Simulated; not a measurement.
Input (RI-MP2/cc-pVTZ):
A basis named .json is the Basis Set Exchange file of that set.

Input:
```yaml
crystal:
  periodic: [false, false, false]
  atoms:
    - {symbol: C, position_ang: [0.00080378, -0.02177211, 0.41324146]}
    - {symbol: C, position_ang: [-0.00024699, -0.78565312, -0.85206570]}
    - {symbol: C, position_ang: [-0.00289049, 0.75882242, -0.86330175]}
    - {symbol: C, position_ang: [0.00340449, -0.09814573, 1.74489492]}
    - {symbol: H, position_ang: [-0.90817693, -1.28775662, -1.19152984]}
    - {symbol: H, position_ang: [0.90811688, -1.28467239, -1.19490016]}
    - {symbol: H, position_ang: [0.90395000, 1.25679477, -1.21086112]}
    - {symbol: H, position_ang: [-0.91270055, 1.25370994, -1.20749014]}
    - {symbol: H, position_ang: [0.00238584, 0.94241549, 2.14816769]}
basis:
  gaussian:
    orbitals: cc-pVTZ
    fitting: {mean_field: def2-universal-jkfit, correlation: cc-pVTZ-RIFIT.json}
total_charge: -1
magnetization: {spin_polarized: false}
correlation: {method: mp2, electrons: outside_noble_gas}
```

Output:

```
Functional definition: HF
integrals: 0.14 GiB planned
390 factors; integrals over basis functions are off by at most 9.9e-1 eV
mean field: 0.37 GiB planned
mean field evaluation 1: about -4194.7967 eV, gradient 2.9e1 eV
mean field evaluation 2: about -4197.0639 eV, gradient 1.6e1 eV
mean field evaluation 4: about -4197.8057 eV, gradient 1.4e0 eV
mean field evaluation 8: about -4197.8188 eV, gradient 1.0e-6 eV
mean field -4197.81884979 eV, -154.2669973460 hartree, gradient 1.0e-6 eV, S^2 0.000000; 0 other end points of the search recorded, 0 dependent functions left out
4 core orbitals not correlated
474 factors; their error is unknown
reference -4197.81884979 eV, -154.2669973460 hartree; 11, 11 occupied and 175, 175 virtual orbitals, 474 factors
second order -18.18818565 eV of doubles, -0.00000000 eV of singles
Total energy: -4216.00703544 eV, -154.9354008403 hartree
```

It need not be the lowest isomer of its formula. Whether it binds its extra electron was not tested at this geometry.
